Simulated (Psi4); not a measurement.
# triplet C5H10: levels of theory compared

We compute a comparison of 4 runs (UB3LYP/6-31G*, UBHLYP/6-31G*, UCAM-B3LYP/6-31G*, UM06-2X/6-31G*) of triplet C5H10. 

The results are computed with Psi4 1.11.

2 further runs of the same task are left out: 2 that didn't finish.

## 1. The structure to begin with

C5H10: 15 atoms, total charge 0, spin state triplet. As SMILES of the parent species, `C=CCCC`. The shape is that of a PBE0-D4/def2-TZVP optimisation. This is one conformer, not always the lowest. That shape belongs to the parent species and isn't relaxed for this state.

Bond lengths: C1–C2 1.326 Å, C2–C3 1.492 Å, C3–C4 1.529 Å, C4–C5 1.519 Å, C1–H6 1.084 Å, C1–H7 1.086 Å, C2–H8 1.090 Å, C3–H9 1.097 Å, C3–H10 1.095 Å, C4–H11 1.095 Å, C4–H12 1.096 Å, C5–H13 1.094 Å, C5–H14 1.092 Å, C5–H15 1.092 Å. Some angles: C1–C2–C3 125.5°, C2–C3–C4 113.0°, C3–C4–C5 113.2°, C1–C2–H8 118.8°, C3–C2–H8 115.7°, C2–C1–H6 121.7°, C2–C1–H7 121.3°, C2–C3–H9 108.9°, C2–C3–H10 109.6°, C4–C3–H9 108.6°.

## 2. Energy and gradient at UB3LYP/6-31G(d) (spherical functions) (run 1)

The input, run.py:

```python
import psi4

psi4.set_memory('1600 MB')
psi4.set_num_threads(1)
psi4.core.set_output_file('psi4.out', False)

m = psi4.geometry("""
0 3
C     -0.465800     1.494900     1.641300
C     -0.106700     0.249500     1.363600
C      0.933300    -0.151100     0.371600
C      0.382800    -1.036500    -0.747200
C     -0.616700    -0.321100    -1.638900
H     -1.232300     1.716600     2.374900
H      0.000400     2.340800     1.144800
H     -0.605200    -0.569000     1.882700
H      1.728400    -0.698400     0.892300
H      1.394800     0.744600    -0.058300
H      1.219900    -1.402800    -1.349900
H     -0.084500    -1.923400    -0.303900
H     -0.157700     0.545800    -2.123100
H     -1.472200     0.041100    -1.064100
H     -0.992400    -0.981000    -2.424100
units angstrom
symmetry c1
""")

psi4.set_options({
    'basis': '6-31G*',
    'reference': 'uks',
    'puream': True,
    'e_convergence': 1e-09,
    'd_convergence': 1e-08,
    'scf_type': 'pk',
    'dft_radial_points': 99,
    'dft_spherical_points': 590,
    'maxiter': 200,
})

e, wfn = psi4.gradient('b3lyp', molecule=m, return_wfn=True)
psi4.oeprop(wfn, 'QUADRUPOLE', 'MAYER_INDICES', 'LOWDIN_CHARGES')
print('gradient / Eh bohr^-1')
print(e.np.round(6))
print(f'energy = {wfn.energy():.10f} Eh')
```

Run with:

```bash
$ python run.py
```

psi4.out:

```text
[...]
  Running in c1 symmetry.
[...]
  Nuclear repulsion =  174.111530566750531
[...]
  Multiplicity = 3
[...]
  Nalpha       = 21
  Nbeta        = 19
[...]
    Number of basis functions: 90
[...]
   @UKS iter   1:  -195.92777232496525   -1.72361e-01   9.68316e-03 ADIIS/DIIS
[...]
   @UKS iter  13:  -196.36318679003691   -2.44427e-12   8.93531e-09 DIIS
[...]
   @S^2 Observed:                2.006540626E+00
[...]
    Orbital Energies [Eh]
    ---------------------
    Alpha Occupied:
       1A    -10.172709     2A    -10.171369     3A    -10.170179
       4A    -10.166056     5A    -10.160244     6A     -0.818340
       7A     -0.763086     8A     -0.682014     9A     -0.594641
      10A     -0.554727    11A     -0.468009    12A     -0.455553
      13A     -0.442551    14A     -0.405442    15A     -0.386589
      16A     -0.354846    17A     -0.350983    18A     -0.331488
      19A     -0.322177    20A     -0.305477    21A     -0.085323
    Alpha Virtual:
      22A      0.103033    23A      0.119554    24A      0.129322
      25A      0.148522    26A      0.162119    27A      0.171865
[...]
  @UKS Final Energy:  -196.36318679003691
   => Energetics <=
    Nuclear Repulsion Energy =            174.1115305667505311
    One-Electron Energy =                -607.1776220327348028
    Two-Electron Energy =                 261.7649420494901165
    DFT Exchange-Correlation Energy =     -25.0620373735426867
    Empirical Dispersion Energy =           0.0000000000000000
    VV10 Nonlocal Energy =                  0.0000000000000000
    Total Energy =                       -196.3631867900368775
[...]
  -Total Gradient:
     Atom            X                  Y                   Z
    ------   -----------------  -----------------  -----------------
       1        0.052988643048    -0.194321203878    -0.041500277536
       2       -0.052774576979     0.196883867532     0.040059290072
       3        0.007039380531    -0.007994272499    -0.010250237832
       4       -0.002351225951     0.007514196326     0.003591495899
       5        0.002185143247    -0.002170154589     0.003010389052
       6        0.000029766848    -0.003307877520     0.000133630445
       7        0.001850520679    -0.002216062148    -0.001417134836
       8       -0.001227804751     0.001607020562     0.001180455531
       9       -0.006403194062     0.003810110984     0.000043267279
      10       -0.002185826590    -0.001596539361     0.001628040000
      11       -0.002399451947     0.001701258080     0.002505983479
      12        0.000576574221     0.001259460268    -0.001011542398
[...]
```

The script printed:

```text
gradient / Eh bohr^-1
[[ 5.29890e-02 -1.94321e-01 -4.15000e-02]
 [-5.27750e-02  1.96884e-01  4.00590e-02]
 [ 7.03900e-03 -7.99400e-03 -1.02500e-02]
 [-2.35100e-03  7.51400e-03  3.59100e-03]
 [ 2.18500e-03 -2.17000e-03  3.01000e-03]
 [ 3.00000e-05 -3.30800e-03  1.34000e-04]
 [ 1.85100e-03 -2.21600e-03 -1.41700e-03]
 [-1.22800e-03  1.60700e-03  1.18000e-03]
 [-6.40300e-03  3.81000e-03  4.30000e-05]
 [-2.18600e-03 -1.59700e-03  1.62800e-03]
 [-2.39900e-03  1.70100e-03  2.50600e-03]
 [ 5.77000e-04  1.25900e-03 -1.01200e-03]
 [-7.64000e-04 -1.88400e-03  1.57000e-03]
 [ 2.34700e-03 -5.03000e-04 -1.51300e-03]
 [ 1.08600e-03  1.21900e-03  1.97100e-03]]
energy = -196.3631867900 Eh
```

It took 3.7 min on 1 thread of Intel Xeon at 2.50GHz (Skylake/Cascade Lake), shared host; peak memory 1 GiB.

## 3. Energy and gradient at UBHLYP/6-31G(d) (spherical functions) (run 2)

The input, calc.py:

```python
import psi4

psi4.set_memory(1600000000)
psi4.set_num_threads(1)
psi4.set_output_file('psi4.out', False)

geom = psi4.geometry("""
0 3
C     -0.465800     1.494900     1.641300
C     -0.106700     0.249500     1.363600
C      0.933300    -0.151100     0.371600
C      0.382800    -1.036500    -0.747200
C     -0.616700    -0.321100    -1.638900
H     -1.232300     1.716600     2.374900
H      0.000400     2.340800     1.144800
H     -0.605200    -0.569000     1.882700
H      1.728400    -0.698400     0.892300
H      1.394800     0.744600    -0.058300
H      1.219900    -1.402800    -1.349900
H     -0.084500    -1.923400    -0.303900
H     -0.157700     0.545800    -2.123100
H     -1.472200     0.041100    -1.064100
H     -0.992400    -0.981000    -2.424100
symmetry c1
no_reorient
no_com
""")

options = {'basis': '6-31G*', 'reference': 'uks', 'puream': True, 'e_convergence': 1e-09, 'd_convergence': 1e-08, 'scf_type': 'pk', 'dft_radial_points': 99, 'dft_spherical_points': 590, 'maxiter': 200}
psi4.set_options(options)

E = psi4.gradient("BHHLYP", molecule=geom)
print('gradient / Eh bohr^-1')
print(E.np.round(6))
```

Run with:

```bash
$ python calc.py
```

psi4.out:

```text
[...]
  Running in c1 symmetry.
[...]
  Nuclear repulsion =  174.111530566750531
[...]
  Multiplicity = 3
[...]
  Nalpha       = 21
  Nbeta        = 19
[...]
    Number of basis functions: 90
[...]
   @UKS iter   1:  -195.98102624322576   -4.36478e-01   7.20634e-03 ADIIS/DIIS
[...]
   @UKS iter  14:  -196.23679140684345   -5.05906e-12   8.36968e-09 DIIS
[...]
   @S^2 Observed:                2.009070999E+00
[...]
  @UKS Final Energy:  -196.23679140684345
   => Energetics <=
    Nuclear Repulsion Energy =            174.1115305667505311
    One-Electron Energy =                -607.0780333977756982
    Two-Electron Energy =                 252.7812204868938579
    DFT Exchange-Correlation Energy =     -16.0515090627120998
    Empirical Dispersion Energy =           0.0000000000000000
    VV10 Nonlocal Energy =                  0.0000000000000000
    Total Energy =                       -196.2367914068434516
[...]
 Multipole Moments:
 ------------------------------------------------------------------------------------
     Multipole            Electronic (a.u.)      Nuclear  (a.u.)        Total (a.u.)
 ------------------------------------------------------------------------------------
 L = 1.  Multiply by 2.5417464519 to convert [e a0] to [Debye]
 Dipole X            :         -1.0372571            1.0593805            0.0221233
 Dipole Y            :         -2.3799790            2.3215285           -0.0584504
 Dipole Z            :         -9.3023615            9.2855473           -0.0168142
 Magnitude           :                                                    0.0647195
[...]
  -Total Gradient:
     Atom            X                  Y                   Z
    ------   -----------------  -----------------  -----------------
       1        0.054494090556    -0.200300288943    -0.042338244374
       2       -0.051623744400     0.202699238274     0.038980544224
       3        0.003590481772    -0.005691097872    -0.007488314213
       4       -0.003270976468     0.007232792959     0.002505662656
       5        0.002515437513    -0.002742001051     0.003114775759
       6       -0.004437051983    -0.001606570734     0.004416051552
       7        0.004347200996     0.002920064951    -0.004186781692
       8       -0.003921550687    -0.003368972463     0.004095344713
       9       -0.001263240528    -0.000091489676     0.002860420818
      10        0.000450779843     0.003142559634    -0.000485581587
      11        0.002431467716    -0.000644922674    -0.000804543067
      12       -0.001751844913    -0.003607432866     0.001326192174
[...]
```

Standard output:

```text
gradient / Eh bohr^-1
[[ 5.44940e-02 -2.00300e-01 -4.23380e-02]
 [-5.16240e-02  2.02699e-01  3.89810e-02]
 [ 3.59000e-03 -5.69100e-03 -7.48800e-03]
 [-3.27100e-03  7.23300e-03  2.50600e-03]
 [ 2.51500e-03 -2.74200e-03  3.11500e-03]
 [-4.43700e-03 -1.60700e-03  4.41600e-03]
 [ 4.34700e-03  2.92000e-03 -4.18700e-03]
 [-3.92200e-03 -3.36900e-03  4.09500e-03]
 [-1.26300e-03 -9.10000e-05  2.86000e-03]
 [ 4.51000e-04  3.14300e-03 -4.86000e-04]
 [ 2.43100e-03 -6.45000e-04 -8.05000e-04]
 [-1.75200e-03 -3.60700e-03  1.32600e-03]
 [ 1.43600e-03  2.78000e-03 -1.13600e-03]
 [-2.12200e-03  1.47600e-03  1.47000e-03]
 [-8.77000e-04 -2.19700e-03 -2.32900e-03]]
```

Run time: 3.2 min. Hardware: 1 thread of Intel Xeon at 2.50GHz (Skylake/Cascade Lake), shared host; peak memory 1 GiB.

Run 3 isn't shown in full; the table further down has it.

## 4. Energy and forces at UM06-2X/6-31G(d) (spherical functions) (run 4)

The input, c5h10.dat:

```
memory 1600 MB

molecule system {
  0 3
  C     -0.465800     1.494900     1.641300
  C     -0.106700     0.249500     1.363600
  C      0.933300    -0.151100     0.371600
  C      0.382800    -1.036500    -0.747200
  C     -0.616700    -0.321100    -1.638900
  H     -1.232300     1.716600     2.374900
  H      0.000400     2.340800     1.144800
  H     -0.605200    -0.569000     1.882700
  H      1.728400    -0.698400     0.892300
  H      1.394800     0.744600    -0.058300
  H      1.219900    -1.402800    -1.349900
  H     -0.084500    -1.923400    -0.303900
  H     -0.157700     0.545800    -2.123100
  H     -1.472200     0.041100    -1.064100
  H     -0.992400    -0.981000    -2.424100
  symmetry c1
}

set {
  basis                6-31G*
  reference            uks
  puream               true
  e_convergence        1e-09
  d_convergence        1e-08
  scf_type             pk
  dft_radial_points    99
  dft_spherical_points 590
  maxiter              200
}

E, wfn = gradient('m06-2x', return_wfn=True)
oeprop(wfn, 'MULLIKEN_CHARGES', 'LOWDIN_CHARGES', 'WIBERG_LOWDIN_INDICES', title='M06-2X')
print_variables()
```

Run with:

```bash
$ psi4 -n 1 c5h10.dat c5h10.out
```

c5h10.out:

```text
[...]
  Running in c1 symmetry.
[...]
  Nuclear repulsion =  174.111530566750531
[...]
  Multiplicity = 3
[...]
  Nalpha       = 21
  Nbeta        = 19
[...]
    Number of basis functions: 90
[...]
   @UKS iter   1:  -195.96840910660208   -2.86585e-01   7.57375e-03 ADIIS/DIIS
[...]
   @UKS iter  14:  -196.24635672709832   -1.04876e-11   8.96325e-09 DIIS
[...]
   @S^2 Observed:                2.008629153E+00
[...]
  @UKS Final Energy:  -196.24635672709832
   => Energetics <=
    Nuclear Repulsion Energy =            174.1115305667505311
    One-Electron Energy =                -606.9702996599651215
    Two-Electron Energy =                 251.4764458095429234
    DFT Exchange-Correlation Energy =     -14.8640334434266101
    Empirical Dispersion Energy =           0.0000000000000000
    VV10 Nonlocal Energy =                  0.0000000000000000
    Total Energy =                       -196.2463567270983162
[...]
 Multipole Moments:
 ------------------------------------------------------------------------------------
     Multipole            Electronic (a.u.)      Nuclear  (a.u.)        Total (a.u.)
 ------------------------------------------------------------------------------------
 L = 1.  Multiply by 2.5417464519 to convert [e a0] to [Debye]
 Dipole X            :          0.3841982           -0.3648838            0.0193144
 Dipole Y            :          0.4710224           -0.5274200           -0.0563977
 Dipole Z            :          2.4007692           -2.4155692           -0.0148000
 Magnitude           :                                                    0.0614230
[...]
  -Total Gradient:
     Atom            X                  Y                   Z
    ------   -----------------  -----------------  -----------------
       1        0.053816593819    -0.197230810179    -0.041270815893
       2       -0.051387136948     0.200331810511     0.040985256467
       3        0.005491487485    -0.005109001484    -0.008205585792
       4       -0.002601495871     0.005462368574     0.002529865541
       5        0.001075840632    -0.002064617295     0.001997575994
       6       -0.001298028392    -0.002487282164     0.001457490638
       7        0.002212979390    -0.000508014608    -0.001783478116
       8       -0.002048666158     0.000383113080     0.001985026808
       9       -0.004721921133     0.002325369301     0.000724663790
      10       -0.001282038523    -0.001202478498     0.001556122842
      11       -0.001162958297     0.000843490011     0.001754788082
      12        0.000400929927     0.000095739556    -0.000968428969
[...]
```

Run time: 6 min. Hardware: 1 thread of Intel Xeon at 2.50GHz (Skylake/Cascade Lake), shared host; peak memory 1 GiB.

## 5. Overview of the runs

```tsv
run	level	energy (Eh)	dipole moment (D)	HOMO energy (eV)	⟨S²⟩	wall time
1	UB3LYP/6-31G* (spherical functions)	-196.363187	0.22	-2.32	2.007	3.7 min
2	UBHLYP/6-31G* (spherical functions)	-196.236791	0.16	-3.79	2.009	3.2 min
3	UCAM-B3LYP/6-31G* (spherical functions)	-196.233872	0.20	-3.94	2.007	3.6 min
4	UM06-2X/6-31G* (spherical functions)	-196.246357	0.16	-3.65	2.009	6 min
```

## 6. What came out

| quantity | value |
| --- | --- |
| run 4: total energy | -196.24636 Eh |
| run 4: dipole moment | 0.16 D |
| run 4: HOMO energy (highest over α and β) | -3.65 eV |
| run 4: LUMO energy (lowest over α and β) | -2.25 eV |
| run 4: ⟨S²⟩ | 2.009 |
| run 4: largest force on an atom | 10.842 eV/Å |

**Reading.** The dipole moment (its size) runs from 0.16 D (UM06-2X/6-31G*) to 0.22 D (UB3LYP/6-31G*). Totals of different functionals can't be ranked against each other. All runs together took 16 min, the longest 6 min.
